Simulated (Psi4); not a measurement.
# CH4O (methanol) at CCD/aug-cc-pV(D+d)Z (Cholesky decomposition, Cholesky for correlation)

Aim: the energy change on altering one bond length of CH4O (methanol) at CCD/aug-cc-pV(D+d)Z (Cholesky decomposition, Cholesky for correlation), from 2 runs. 

The results are computed with Psi4 1.11.

## (1) The molecule

CH4O has 6 atoms, charge 0, and is taken as a singlet. SMILES: `CO`. The shape is that of a PBE0-D4/def2-TZVP optimisation.

Bond lengths: C1–O2 1.409 Å, C1–H3 1.090 Å, C1–H4 1.097 Å, C1–H5 1.097 Å, O2–H6 0.959 Å. Angles: C1–O2–H6 108.5°, O2–C1–H3 107.0°, O2–C1–H4 112.4°, O2–C1–H5 112.4°, H3–C1–H4 108.1°, H3–C1–H5 108.1°, H4–C1–H5 108.6°.

## (2) A single-point energy at CCD/aug-cc-pV(D+d)Z (Cholesky decomposition, Cholesky for correlation)

ch4o.in reads:

```
memory 1600 MB

molecule {
  0 1
  C
  O 1 R2
  H 1 R3 2 A3
  H 1 R4 3 A4 2 D4
  H 1 R5 3 A5 4 D5
  H 2 R6 1 A6 3 D6

  R2 = 1.409061
  R3 = 1.090423
  A3 = 107.04901
  R4 = 1.097112
  A4 = 108.07198
  D4 = 121.29757
  R5 = 1.097119
  A5 = 108.07886
  D5 = 117.4041
  R6 = 0.959088
  A6 = 108.52949
  D6 = 179.86841
  symmetry c1
}

set basis aug-cc-pV(D+d)Z
set cc_type cd
set scf_type cd

energy("ccd")
print_variables()
```

Launch:

```
psi4 -i ch4o.in -o ch4o.out -n 1
```

ch4o.out:

```text
Psi4 1.11 release

   => Loading Basis Set <=

    Name: AUG-CC-PV(D+D)Z
    Role: ORBITAL
    Keyword: BASIS

         ---------------------------------------------------------
                                   SCF
                              RHF Reference
                        1 Threads,   1525 MiB Core
         ---------------------------------------------------------

  ==> Geometry <==

    Molecular point group: c1
    Full point group: C1

    Geometry (in Angstrom), charge = 0, multiplicity = 1:

[... 77 lines left out ...]
   @RHF iter SAD:  -114.37818671267948   -1.14378e+02   0.00000e+00
[... 5 lines left out ...]
   @RHF iter   6:  -115.06162942221719   -5.25058e-06   6.53467e-06 DIIS
[... 5 lines left out ...]
  Energy and wave function converged.
[... 34 lines left out ...]
    Total Energy =                       -115.0616298636632422
[... 78 lines left out ...]
  LS_THC_WEIGHTS_TOLERANCE      => (empty)
[... 74 lines left out ...]
	For this residual convergence, default PCG convergence is:     1.00e-07
[... 67 lines left out ...]
  "CCD TOTAL ENERGY"              =>    -115.447544489043
[... 25 lines left out ...]
  "SOS-MP2 TOTAL ENERGY"          =>       0.000000000000
[... 2 lines left out ...]
  Array Variable Map:
  ----------------------------------------------------------------------------
  "CURRENT DIPOLE"                =>      -0.001408036965 ... -0.404209140453 1 by 3
  "SCF DIPOLE"                    =>      -0.001408036965 ... -0.404209140453 1 by 3
  "SCF TOTAL ENERGIES"            =>    -114.378186712679 ... -115.061629863663 1 by 12

    Psi4 run time: 0:00:10.25
```

Run time: 12 s. Hardware: 1 thread of AMD EPYC 7R43 (Zen 3), shared host; peak memory 0.3 GiB.

## (3) The distorted shape

ch4o.in reads:

```
memory 1600 MB

molecule {
  C      0.12633764    -0.10432233    -0.48879845
  O     -0.01841538     0.88570519     1.97880592
  H     -1.63404618    -1.83001078    -0.68200216
  H      1.95408075    -1.00420991    -0.87335772
  H     -0.22193888     1.33527103    -1.93954119
  H      1.26111818     2.15560114     2.16588881
  units au
  symmetry c1
}

set basis aug-cc-pV(D+d)Z
set cc_type cd
set scf_type cd

energy("ccd")
print_variables()
```

Launch:

```
psi4 -i ch4o.in -o ch4o.out -n 1
```

ch4o.out:

```text
Psi4 1.11 release

   => Loading Basis Set <=

    Name: AUG-CC-PV(D+D)Z
    Role: ORBITAL
    Keyword: BASIS

         ---------------------------------------------------------
                                   SCF
                              RHF Reference
                        1 Threads,   1525 MiB Core
         ---------------------------------------------------------

  ==> Geometry <==

    Molecular point group: c1
    Full point group: C1

    Geometry (in Bohr), charge = 0, multiplicity = 1:

[... 77 lines left out ...]
   @RHF iter SAD:  -114.27835077863620   -1.14278e+02   0.00000e+00
[... 5 lines left out ...]
   @RHF iter   6:  -115.03944046741555   -6.71798e-06   7.24739e-06 DIIS
[... 5 lines left out ...]
  Energy and wave function converged.
[... 34 lines left out ...]
    Total Energy =                       -115.0394410607303826
[... 78 lines left out ...]
  LS_THC_WEIGHTS_TOLERANCE      => (empty)
[... 74 lines left out ...]
	For this residual convergence, default PCG convergence is:     1.00e-07
[... 67 lines left out ...]
  "CCD TOTAL ENERGY"              =>    -115.429063846923
[... 25 lines left out ...]
  "SOS-MP2 TOTAL ENERGY"          =>       0.000000000000
[... 2 lines left out ...]
  Array Variable Map:
  ----------------------------------------------------------------------------
  "CURRENT DIPOLE"                =>       0.516483024564 ... -0.464139474067 1 by 3
  "SCF DIPOLE"                    =>       0.516483024564 ... -0.464139474067 1 by 3
  "SCF TOTAL ENERGIES"            =>    -114.278350778636 ... -115.039441060730 1 by 12

    Psi4 run time: 0:00:10.79
```

Wall time 13 s (1 thread of AMD EPYC 7R43 (Zen 3), shared host); peak memory 0.3 GiB.

## (4) Summary of results

Level: CCD/aug-cc-pV(D+d)Z (Cholesky decomposition, Cholesky for correlation).

| quantity | value |
| --- | --- |
| first shape: total energy | -115.44754 Eh |
| first shape: HOMO energy (Hartree–Fock orbitals) | -12.23 eV |
| first shape: LUMO energy (Hartree–Fock orbitals) | 0.94 eV |
| first shape: HOMO–LUMO gap (Hartree–Fock orbitals) | 13.17 eV |
| first shape: correlation energy | -385.9 mEh |
| distorted shape: total energy | -115.42906 Eh |
| distorted shape: HOMO energy (Hartree–Fock orbitals) | -12.34 eV |
| distorted shape: LUMO energy (Hartree–Fock orbitals) | 0.92 eV |
| distorted shape: HOMO–LUMO gap (Hartree–Fock orbitals) | 13.26 eV |
| distorted shape: correlation energy | -389.6 mEh |
| energy change with the C1–H3 bond stretched from 1.090 to 1.309 Å | 0.503 eV |

With the C1–H3 bond stretched from 1.090 to 1.309 Å the energy rises by 0.50 eV (48.5 kJ/mol). The first shape isn't relaxed at this level, so the change isn't measured from a minimum.
